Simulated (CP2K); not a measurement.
# BNH3Cl (SMILES NBCl): GFN1-xTB

What is the vertical singlet–triplet gap of BNH3Cl at GFN1-xTB? 

The results are computed with CP2K 2026.2.

4 further runs of the same task are left out: 1 that didn't finish, 3 set aside as unsound or not needed. Runs told in other sessions of the task aren't counted.

### 1 The structure to begin with

BNH3Cl: 6 atoms, total charge 0, spin state singlet. As SMILES, `NBCl`. The shape is that of a PBE0-D4/def2-TZVP optimisation.

Bond lengths: N1–B2 1.383 Å, B2–Cl3 1.768 Å, N1–H4 1.005 Å, N1–H5 1.006 Å, B2–H6 1.191 Å. Angles: N1–B2–Cl3 119.7°, N1–B2–H6 121.5°, Cl3–B2–H6 118.8°, B2–N1–H4 122.2°, B2–N1–H5 123.2°, H4–N1–H5 114.7°.

### 2 The energy at GFN1-xTB

molecule.xyz

```xyz
6

N     -0.395600    -0.007800    -0.658000
B      0.369600    -0.158900     0.483700
Cl     0.529900     1.189300     1.616000
H     -0.511800    -0.749300    -1.326600
H     -0.878600     0.844500    -0.888200
H      0.928800    -1.181900     0.727100
```

molecule.inp

```
&GLOBAL
   PROJECT molecule
   RUN_TYPE ENERGY
   PRINT_LEVEL MEDIUM
&END GLOBAL

&FORCE_EVAL
   METHOD QUICKSTEP
   &DFT
      CHARGE 0
      MULTIPLICITY 1
      &QS
         METHOD XTB
         EPS_DEFAULT 1.0E-10
         &XTB
            GFN_TYPE 1
            CHECK_ATOMIC_CHARGES F
         &END XTB
      &END QS
      &POISSON
         PERIODIC NONE
         POISSON_SOLVER ANALYTIC
      &END POISSON
      &SCF
         SCF_GUESS ATOMIC
         EPS_SCF 1.0E-07
         MAX_SCF 50
         &OT ON
            MINIMIZER DIIS
            PRECONDITIONER FULL_ALL
         &END OT
         &OUTER_SCF
            EPS_SCF 1.0E-07
            MAX_SCF 5
         &END OUTER_SCF
      &END SCF
      &PRINT
         &MOMENTS
            PERIODIC F
            REFERENCE COM
            MAX_MOMENT 1
         &END MOMENTS
         &MO_CUBES
            NLUMO 5
            NHOMO -1
            WRITE_CUBE F
         &END MO_CUBES
         &HIRSHFELD OFF
         &END HIRSHFELD
      &END PRINT
   &END DFT
   # structure
   &SUBSYS
      &CELL
         ABC [angstrom] 11.8 12.4 12.9
         PERIODIC NONE
      &END CELL
      &TOPOLOGY
         COORD_FILE_NAME molecule.xyz
         COORD_FILE_FORMAT XYZ
         &CENTER_COORDINATES
         &END CENTER_COORDINATES
      &END TOPOLOGY
   &END SUBSYS
&END FORCE_EVAL
```

Run with:

```bash
$ OMP_NUM_THREADS=1 cp2k.psmp molecule.inp > molecule.out
```

The log of the run:

```text
CP2K| version string:                                       CP2K version 2026.2
[...]
 GLOBAL| Method name                                                        CP2K
[...]
 GLOBAL| Run type                                                         ENERGY
[...]
                             - Atoms:                                          6
[...]
                             - Spherical basis functions:                     23
[...]
 Number of electrons:                                                         18
[...]
     1 OT DIIS     0.15E+00    0.0     0.05943544       -10.5082920407 -1.05E+01
[...]
     9 OT DIIS     0.15E+00    0.0     0.00000009       -10.5381377642 -1.03E-11
  *** SCF run converged in     9 steps ***
[...]
 TB_DIPOLE| Moment [Debye]         -0.97904961      -1.03488745      -2.25553363
 TB_DIPOLE| Derivative [a.u.]       0.00000000       0.00000000       0.00000000
[...]
 ENERGY| Total FORCE_EVAL ( QS ) energy [hartree]            -10.538137764224524
[...]
```

Run time: 0.32 s. Hardware: 1 thread of Arm Neoverse V2, shared host.

### 3 The triplet

molecule.xyz is that of step 2.

mol.inp

```
&GLOBAL
  PROJECT_NAME mol
  RUN_TYPE ENERGY
  PRINT_LEVEL MEDIUM
&END GLOBAL
&FORCE_EVAL
  METHOD QS
  &DFT
    CHARGE 0
    MULTIPLICITY 3
    SPIN_POLARIZED T
    &QS
      METHOD XTB
      EPS_DEFAULT 1.0E-10
      &XTB
        GFN_TYPE 1
        CHECK_ATOMIC_CHARGES F
      &END XTB
    &END QS
    &POISSON
      PERIODIC NONE
      POISSON_SOLVER ANALYTIC
    &END POISSON
    &SCF
      SCF_GUESS ATOMIC
      EPS_SCF 1.0E-07
      MAX_SCF 50
      &OT ON
        MINIMIZER DIIS
        PRECONDITIONER FULL_ALL
      &END OT
      &OUTER_SCF
        EPS_SCF 1.0E-07
        MAX_SCF 5
      &END OUTER_SCF
    &END SCF
    &PRINT
      &MOMENTS
        PERIODIC F
        REFERENCE COM
        MAX_MOMENT 1
      &END MOMENTS
      &MO_CUBES
        NLUMO 5
        NHOMO -1
        WRITE_CUBE F
      &END MO_CUBES
      &HIRSHFELD OFF
      &END HIRSHFELD
    &END PRINT
  &END DFT
  &SUBSYS
    &CELL
      ABC [angstrom] 11.8 12.4 12.9
      PERIODIC NONE
    &END CELL
    &TOPOLOGY
      COORD_FILE_NAME molecule.xyz
      COORD_FILE_FORMAT XYZ
      &CENTER_COORDINATES
      &END CENTER_COORDINATES
    &END TOPOLOGY
  &END SUBSYS
&END FORCE_EVAL
```

Run with:

```bash
$ OMP_NUM_THREADS=1 cp2k.psmp -i mol.inp > mol.out 2>&1
```

The log of the run:

```text
CP2K| version string:                                       CP2K version 2026.2
[...]
 GLOBAL| Method name                                                        CP2K
[...]
 GLOBAL| Run type                                                         ENERGY
[...]
                             - Atoms:                                          6
[...]
                             - Spherical basis functions:                     23
[...]
 Number of electrons:                                                         10
[...]
     1 OT DIIS     0.15E+00    0.0     0.02317426       -10.2662704992 -1.03E+01
[...]
    41 OT DIIS     0.15E+00    0.0     0.00000008       -10.2980446581 -3.00E-12
  *** SCF run converged in    41 steps ***
[...]
 TB_DIPOLE| Moment [Debye]         -0.75679331      -0.26684560      -1.39850212
 TB_DIPOLE| Derivative [a.u.]       0.00000000       0.00000000       0.00000000
[...]
 ENERGY| Total FORCE_EVAL ( QS ) energy [hartree]            -10.298044658097758
[...]
```

It took 1.3 s on 1 thread of Arm Neoverse V2, shared host.

### 4 Outcome

Level: GFN1-xTB.

| quantity | value |
| --- | --- |
| singlet: total energy | -10.53814 Eh |
| singlet: dipole moment (from atomic charges alone) | 2.67 D |
| singlet: HOMO energy | -12.09 eV |
| singlet: dispersion energy | -3.52 kJ/mol |
| triplet: total energy | -10.29804 Eh |
| triplet: dipole moment (from atomic charges alone) | 1.61 D |
| triplet: HOMO energy (highest over α and β) | -4.88 eV |
| triplet: dispersion energy | -3.52 kJ/mol |
| vertical energy of the triplet above the singlet | 6.533 eV |

What this shows: At this shape the triplet lies 6.53 eV (630 kJ/mol) above the singlet. The dipole (singlet) comes from point charges on the atoms alone, without atomic dipoles, so it is partial. The dipole (triplet) comes from point charges on the atoms alone, without atomic dipoles, so it is partial.
